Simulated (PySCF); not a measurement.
# AlH (SMILES [AlH]): levels of theory compared

Wanted: a comparison of 6 runs (MP2/def2-SVP, BCCD(T)/def2-SVP, CCSDT(Q)/def2-SVP, CCSDT/def2-SVP, CISD/def2-SVP, CCSD(T)/def2-SVP) of AlH. Input form: a Python script.

Program for the calculation: PySCF 2.14.0.

10 further runs of the same task are left out: 10 set aside as unsound or not needed.

### Step 1. The structure to begin with

AlH: 2 atoms, total charge 0, spin state singlet. As SMILES, `[AlH]`. The Al1–H2 distance was set to 3.663 Å, away from the relaxed value.

### Step 2. The energy at MP2/def2-SVP (run 1)

calc.py

```python
from pyscf import gto, mp

mol = gto.M(
    atom='''
Al     0.000000     0.000000    -3.823653
H      0.000000     0.000000     3.097469
''',
    basis='def2-svp',
    unit='bohr',
    verbose=3,
    charge=0,
    spin=0,
    max_memory=1860,
)

mf = mol.RHF()
mf.conv_tol = 1e-10
mf.kernel()
if not mf.converged:
    mf = mf.newton().run(mf.mo_coeff, mf.mo_occ)

pt = mp.MP2(mf, frozen=5).run()
e_final = pt.e_tot
print('Final energy', e_final)
```

Run with:

```sh
$ OMP_NUM_THREADS=1 python calc.py
```

What it wrote:

```text
converged SCF energy = -242.233928148108
E(RMP2) = -242.293536006256  E_corr = -0.0596078581477367
E(SCS-RMP2) = -242.304063906104  E_corr = -0.0701357579959889
Final energy -242.2935360062561
```

It took 0.66 s on 1 thread of Arm Neoverse V2, shared host; peak memory 0.12 GiB.

### Step 3. The energy at BCCD(T)/def2-SVP (run 2)

run.py

```python
from pyscf import gto, cc
from pyscf.cc.bccd import bccd_kernel_

mol = gto.M(
    atom='''
Al       0.000000       0.000000      -2.023390
H        0.000000       0.000000       1.639110
''',
    spin=0,
    max_memory=1860,
    verbose=3,
    basis='def2-svp',
)

myscf = mol.RHF()
myscf.conv_tol = 1e-10
myscf.kernel()
if not myscf.converged:
    myscf = myscf.newton().run(myscf.mo_coeff, myscf.mo_occ)

mycc = cc.CCSD(myscf, frozen=5).run()
mycc = bccd_kernel_(mycc, diis=True)
e_t = mycc.ccsd_t()
e_final = mycc.e_tot + e_t
print('E(%s) = %.9f' % ('BCCD(T)', e_final))
```

Run with:

```sh
$ OMP_NUM_THREADS=1 python run.py
```

What it wrote:

```text
converged SCF energy = -242.233928150089
E(CCSD) = -242.3366506579789  E_corr = -0.1027225078900284
BCCD loop starts.

[... 25 lines left out ...]
CCSD converged
[... 28 lines left out ...]
CCSD converged
[... 23 lines left out ...]
CCSD converged
[... 22 lines left out ...]
CCSD converged
[... 3 lines left out ...]
E(BCCD(T)) = -242.341773576
```

Wall time 1.2 s (1 thread of Arm Neoverse V2, shared host); peak memory 0.12 GiB.

### Step 4. A single-point energy at CCSDT(Q)/def2-SVP (run 3)

calc.py

```python
from pyscf import gto, scf, cc

system = gto.M(
    atom='''
Al     0.000000     0.000000    -3.823653
H      0.000000     0.000000     3.097469
''',
    basis='def2-svp',
    verbose=3,
    spin=0,
    max_memory=1860,
    unit='bohr',
)

mf = scf.RHF(system)
mf.conv_tol = 1e-10
mf.kernel()
if not mf.converged:
    mf = mf.newton().run(mf.mo_coeff, mf.mo_occ)

mycc = cc.CCSDT(mf, frozen=5)
mycc.kernel()
e_bracket, e_q = mycc.ccsdt_q()
e_final = mycc.e_tot + e_q
print(f'total energy: {e_final:.8f} hartree')
```

Run with:

```sh
$ OMP_NUM_THREADS=1 python calc.py
```

What it wrote:

```text
converged SCF energy = -242.233928148108
_make_eris_incore_RCCSDT

WARN: A large `blksize` is being used, which may cause large memory consumption
      for storing contraction intermediates. If memory is sufficient, consider using
      `pyscf.cc.rccsdt_highm.RCCSDT` instead.

WARN: A large `blksize_oovv` is being used, which may cause large memory consumption
      for storing contraction intermediates. If memory is sufficient, consider using
      `pyscf.cc.rccsdt_highm.RCCSDT` instead.

WARN: A large `blksize_oooo` is being used, which may cause large memory consumption
      for storing contraction intermediates. If memory is sufficient, consider using
      `pyscf.cc.rccsdt_highm.RCCSDT` instead.

RCCSDT converged
E(RCCSDT) = -242.3423352790976   E_corr = -0.1084071309892582
E_corr(same-spin) = -0.00293756530240019
E_corr(oppo-spin) = -0.105469565686858
_make_eris_incore_RCCSDT
total energy: -242.34250011 hartree
```

Run time: 0.88 s. Hardware: 1 thread of Arm Neoverse V2, shared host; peak memory 0.11 GiB.

Runs 4 to 5 aren't shown in full; the table further down has their settings and results.

### Step 5. A single-point energy at CCSD(T)/def2-SVP (run 6)

run.py

```python
from pyscf import gto, cc

mol = gto.M(
    atom='''
Al       0.000000       0.000000      -2.023390
H        0.000000       0.000000       1.639110
''',
    max_memory=1860,
    basis='def2-svp',
    verbose=3,
    spin=0,
)

myscf = mol.RHF()
myscf.conv_tol = 1e-10
myscf.kernel()
if not myscf.converged:
    myscf = myscf.newton().run(myscf.mo_coeff, myscf.mo_occ)

mycc = cc.CCSD(myscf, frozen=5)
mycc.kernel()
e_t = mycc.ccsd_t()
energy = mycc.e_tot + e_t
print('Final energy', energy)
```

Run with:

```sh
$ OMP_NUM_THREADS=1 python run.py
```

What it wrote:

```text
converged SCF energy = -242.233928150089
E(CCSD) = -242.3366506579789  E_corr = -0.1027225078900284
CCSD(T) correction = -0.00684196788390689
Final energy -242.34349262586278
```

Wall time 0.76 s (1 thread of Arm Neoverse V2, shared host); peak memory 0.12 GiB.

### Step 6. All runs side by side

```
run              level  energy (Eh)  dipole moment (D) of the reference  HOMO energy (eV)  LUMO energy (eV)  wall time
  1       MP2/def2-SVP  -242.293536                                8.35             -5.91             -0.38     0.66 s
  2   BCCD(T)/def2-SVP  -242.341774                                   –                 –                 –      1.2 s
  3  CCSDT(Q)/def2-SVP  -242.342500                                8.35             -5.91             -0.38     0.88 s
  4     CCSDT/def2-SVP  -242.342335                                8.35             -5.91             -0.38     0.84 s
  5      CISD/def2-SVP  -242.328904                                8.35             -5.91             -0.38      0.6 s
  6   CCSD(T)/def2-SVP  -242.343493                                8.35             -5.91             -0.38     0.76 s
```

### Step 7. Outcome

```
                                          quantity          value
                               run 6: total energy  -242.34349 Eh
       run 6: dipole moment (Hartree–Fock density)         8.35 D
        run 6: HOMO energy (Hartree–Fock orbitals)       -5.91 eV
        run 6: LUMO energy (Hartree–Fock orbitals)       -0.38 eV
      run 6: HOMO–LUMO gap (Hartree–Fock orbitals)        5.54 eV
run 6: correlation energy (5 core orbitals frozen)     -109.6 mEh
                             run 6: (T) correction      -6.84 mEh
                              run 6: T1 diagnostic          0.142
```

What this shows: In run 6 the T1 diagnostic is large, so a single reference may not serve. All runs together took 4.9 s, the longest 1.2 s.
